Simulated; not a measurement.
in.yaml

```yaml
crystal:
  periodic: [false, false, false]
  atoms:
    - {symbol: Ti, position_ang: [0.000000, 0.000000, 0.000000]}
    - {symbol: H, position_ang: [0.000000, 0.000000, 1.753968]}
basis:
  gaussian: {orbitals: "6-31G*"}
total_charge: 1
magnetization: {spin_polarized: false, initial_magnetization: 4}
hamiltonian: {xc: {name: PBE0}}
correlation: {method: ccsdt_q, electrons: outside_noble_gas}
```

```sh
$ dft run in.yaml --threads 1 --pin off --events-out ev --progress --plain --max-ram 2393MiB
```

Log:

```
656 factors; integrals over basis functions are off by at most 1.2e-7 eV
mean field evaluation 1: about -23101.4067 eV, gradient 4.7e1 eV
mean field evaluation 2: about -23101.4358 eV, gradient 4.7e1 eV
mean field evaluation 4: about -23110.5020 eV, gradient 1.3e1 eV
mean field evaluation 8: about -23111.1449 eV, gradient 9.5e-1 eV
mean field evaluation 16: about -23111.1712 eV, gradient 2.5e-2 eV
mean field evaluation 32: about -23111.4975 eV, gradient 2.4e-1 eV
mean field evaluation 64: about -23111.2852 eV, gradient 4.9e-1 eV
mean field evaluation 96: about -23111.4600 eV, gradient 5.1e-1 eV
mean field evaluation 128: about -23099.6170 eV, gradient 1.1e1 eV
mean field evaluation 160: about -23104.9247 eV, gradient 4.6e0 eV
mean field -23111.49828076 eV, -849.3318962819 hartree, gradient 6.7e-6 eV, S^2 6.000000; 11 other end points of the search recorded, 0 dependent functions left out
...
cycle  34  -0.69981344 eV  change   -3.4e-7 eV  update   1.6e-5
cycle  35  -0.69981174 eV  change    1.7e-6 eV  update   1.0e-5
cycle  36  -0.69981175 eV  change   -1.3e-8 eV  update   6.8e-6
cycle  37  -0.69981254 eV  change   -7.9e-7 eV  update   4.4e-6
cycle  38  -0.69981276 eV  change   -2.2e-7 eV  update   2.3e-6
cycle  39  -0.69981333 eV  change   -5.7e-7 eV  update   1.8e-6
cycle  40  -0.69981370 eV  change   -3.7e-7 eV  update   7.7e-7
cycle  41  -0.69981373 eV  change   -2.6e-8 eV  update   4.3e-7
cycle  42  -0.69981365 eV  change    7.5e-8 eV  update   2.8e-7
cycle  43  -0.69981370 eV  change   -5.1e-8 eV  update   1.3e-7
perturbative correction -0.00018776 eV, -0.0000069001 hartree
Total energy: -23091.70417350 eV, -848.6044762570 hartree
```

Ran on 1 thread of Arm Neoverse V2, shared host: 19 s wall, 0.19 GiB peak host memory.
